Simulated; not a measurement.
**Diamond-structure Ge: surface energy of the (110) face by level of theory**

No measured value is used here.

Put these levels in order of the surface energy of the (110) face that they give for diamond-structure Ge, smallest first: LDA, PBE, PBEsol.

PBE (1.26 J/m²), PBEsol (1.43 J/m²), LDA (1.54 J/m²)

Computed faces are unreconstructed, and symmetry holds the two atoms of each layer at equal height: the surface chains can't buckle, so these aren't the energies of a fully relaxed face. Each level is taken at its own relaxed cell. The program's density-functional and Hartree–Fock values are scalar-relativistic unless marked +SOC, with PAW data made under PBE.
